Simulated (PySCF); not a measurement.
Molecule: Thiazole, C₃H₃NS.

Numbering as in the mapped SMILES `[cH:1]1[cH:2][s:3][cH:4][n:5]1`. Hydrogens are named by the atom that carries them.

Spin–spin couplings on one PBE0-D3(BJ)/def2-SVP geometry, PySCF 2.14, gas phase, non-relativistic, equivalent pairs averaged; isotopes $^{13}$C, $^{1}$H, $^{33}$S, $^{15}$N; functional B3LYP.

Q: How do the couplings (Hz) change with the basis set? Times are CPU seconds on shared hosts with different chips, so compare them loosely. Far from the basis limit: pcJ-0, 6-31G*, def2-TZVP, cc-pVTZ.

A: 
```
    basis set  functions  $^{1}J$(C4,H(C4))  $^{1}J$(C2,H(C2))  $^{1}J$(C1,H(C1))  $^{1}J$(C1,C2)  $^{1}J$(S3,C4)  $^{1}J$(C2,S3)  $^{1}J$(C4,N5)  core-s
        pcJ-0         78              203.9              182.7              180.4            46.5           -41.5           -29.2            12.0     5.2
       6-31G*         80              213.7              189.8              187.8            80.1           -14.9            -7.5            -8.1     7.5
        pcJ-1        169              227.5              201.6              197.6            69.0           -25.2           -17.0            -0.2      38
    def2-TZVP        179              215.2              189.6              187.9            67.2           -22.6           -15.1             1.9      15
      cc-pVTZ        196              206.7              181.8              178.5            78.0           -22.8           -15.3            -3.6      27
aug-cc-pVTZ-J        312              230.3              202.8              200.9            65.9           -26.5           -18.6             0.8      36
        pcJ-2        330              228.0              201.0              198.8            64.8           -26.2           -18.3             0.9      40
```

The Fermi-contact term samples the wavefunction at the nucleus, which is why sets with added tight s functions (names with J) are made for couplings.

Hardware used for the timed runs behind this: one thread of Arm Neoverse V1 (where recorded). Some machines were shared with other jobs.
